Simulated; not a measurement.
## Nudged elastic band run: C2H6FNS

Input:

```yaml
crystal:
  periodic: [false, false, false]
  atoms:
    - { symbol: C, position_ang: [-1.308727, 1.31003, 0.536404] }
    - { symbol: S, position_ang: [-0.259253, 0.822476, -0.854025] }
    - { symbol: C, position_ang: [0.71709, -0.47511, -0.045628] }
    - { symbol: "N", position_ang: [1.412044, -1.169207, -1.052242] }
    - { symbol: F, position_ang: [-0.13416, -1.289413, 0.707539] }
    - { symbol: H, position_ang: [-0.719552, 1.745602, 1.348993] }
    - { symbol: H, position_ang: [-1.877358, 0.456028, 0.907206] }
    - { symbol: H, position_ang: [-1.998206, 2.069469, 0.159613] }
    - { symbol: H, position_ang: [1.425557, -0.042861, 0.667838] }
    - { symbol: H, position_ang: [2.03849, -1.86361, -0.659761] }
    - { symbol: H, position_ang: [0.769475, -1.620404, -1.695337] }
basis:
  gaussian: { orbitals: "6-31G*" }
hamiltonian:
  xc: pbe0
  dispersion: d4
neb:
  order_check: false
  images: 5
  f_tol: 0.05
  max_iterations: 42
  initial_path: idpp
  final_atoms:
    - { symbol: C, position_ang: [-1.3076418, 1.31140961, 0.51384004] }
    - { symbol: S, position_ang: [-0.44337914, 0.51937179, -0.8654954] }
    - { symbol: C, position_ang: [0.66958618, -0.60829141, 0.05073739] }
    - { symbol: "N", position_ang: [1.38450115, -1.47252684, -0.81267955] }
    - { symbol: F, position_ang: [-0.09087578, -1.35541104, 0.91947575] }
    - { symbol: H, position_ang: [-0.62547102, 1.91507994, 1.1202408] }
    - { symbol: H, position_ang: [-1.79050122, 0.55674677, 1.13761689] }
    - { symbol: H, position_ang: [-2.06999197, 1.96748513, 0.08668809] }
    - { symbol: H, position_ang: [1.37669858, -0.02221264, 0.64739551] }
    - { symbol: H, position_ang: [0.78696065, -1.86139679, -1.53604497] }
    - { symbol: H, position_ang: [2.17551438, -1.00725452, -1.24117455] }
```

Command:

```bash
$ dft run input.yaml --threads 1 --pin off --max-ram 2048MiB --backend cpu --events-out ev --progress --plain --runs-dir out
```

Output, in part (warnings, iteration lines, the closing report on the highest movable image, with atoms numbered from 0):

```
NEB end point (image 0): max|allowed force component| = 1.408e-3 eV/Å (the criterion of neb.relax_end_points is 1.000e-2)
NEB end point (image 6): max|allowed force component| = 6.426e-3 eV/Å (the criterion of neb.relax_end_points is 1.000e-2)
NEB iter   1: max|band force component| = 1.536e0 eV/Å  barrier→ = 0.4600 eV  barrier← = 0.3481 eV  Δτ_max = 0.1441 Å  (177 SCF iters)
NEB iter   2: max|band force component| = 5.223e-1 eV/Å  barrier→ = 0.3001 eV  barrier← = 0.1882 eV  Δτ_max = 0.1277 Å  (141 SCF iters)
NEB iter   3: max|band force component| = 1.903e-1 eV/Å  barrier→ = 0.2705 eV  barrier← = 0.1585 eV  CI = image 3  Δτ_max = 0.0629 Å  (138 SCF iters)
NEB iter   4: max|band force component| = 9.333e-2 eV/Å  barrier→ = 0.2642 eV  barrier← = 0.1523 eV  CI = image 3  Δτ_max = 0.0466 Å  (143 SCF iters)
NEB iter   5: max|band force component| = 7.940e-2 eV/Å  barrier→ = 0.2622 eV  barrier← = 0.1503 eV  CI = image 3  Δτ_max = 0.0231 Å  (142 SCF iters)
NEB iter   6: max|band force component| = 2.722e-2 eV/Å  barrier→ = 0.2619 eV  barrier← = 0.1500 eV  CI = image 3  Δτ_max = 0.0000 Å  (274 SCF iters)
Total energy: -17202.65465508 eV, -632.1858981959 hartree
Atom 0 at    -1.344999     1.243851     0.568608 Å, force     0.007701    -0.001065    -0.002684 eV/Å
Atom 1 at    -0.630187     0.392646    -0.858943 Å, force     0.007481    -0.004635     0.003477 eV/Å
Atom 2 at     0.691907    -0.519516    -0.004962 Å, force    -0.003253     0.027225    -0.008969 eV/Å
Atom 3 at     1.599997    -1.118302    -0.939031 Å, force    -0.020841    -0.011016     0.015380 eV/Å
Atom 4 at     0.154090    -1.512545     0.790549 Å, force     0.004328    -0.009071     0.002164 eV/Å
Atom 5 at    -0.634107     1.949932     1.008018 Å, force    -0.001836     0.000109     0.001028 eV/Å
Atom 6 at    -1.664432     0.518343     1.320482 Å, force    -0.000969     0.001297     0.000738 eV/Å
Atom 7 at    -2.217913     1.797186     0.215156 Å, force    -0.000722    -0.001097    -0.002005 eV/Å
Atom 8 at     1.200291     0.170297     0.680334 Å, force    -0.002165    -0.001998     0.002343 eV/Å
Atom 9 at     1.507915    -2.125823    -0.861590 Å, force     0.010958     0.001721    -0.013169 eV/Å
Atom 10 at     1.402838    -0.853069    -1.898021 Å, force    -0.000682    -0.001469     0.001696 eV/Å
Dipole moment:    -0.092576     0.115861     0.035750 e Å
```

The forces met the threshold. A vibrational analysis at the climbing image gives one clearly imaginary mode, 316i cm⁻¹: a first-order saddle point.

Final band (atoms are numbered from 1 in the order of the input):

```json
{"image": "0", "path coordinate (Å)": "0.00", "energy (kJ/mol)": "0.0", "dihedral S2–C3–N4–H11 (°)": "-62"}
{"image": "1", "path coordinate (Å)": "0.60", "energy (kJ/mol)": "3.0", "dihedral S2–C3–N4–H11 (°)": "-52"}
{"image": "2", "path coordinate (Å)": "1.19", "energy (kJ/mol)": "16.5", "dihedral S2–C3–N4–H11 (°)": "-25"}
{"image": "3", "path coordinate (Å)": "1.79", "energy (kJ/mol)": "25.3", "dihedral S2–C3–N4–H11 (°)": "6"}
{"image": "4", "path coordinate (Å)": "2.29", "energy (kJ/mol)": "20.3", "dihedral S2–C3–N4–H11 (°)": "32"}
{"image": "5", "path coordinate (Å)": "2.80", "energy (kJ/mol)": "13.1", "dihedral S2–C3–N4–H11 (°)": "58"}
{"image": "6", "path coordinate (Å)": "3.30", "energy (kJ/mol)": "10.8", "dihedral S2–C3–N4–H11 (°)": "79"}
```

Time of the run: 2.8 min on 1 thread of Arm Neoverse V2 (shared host), peak memory 0.19 GiB.
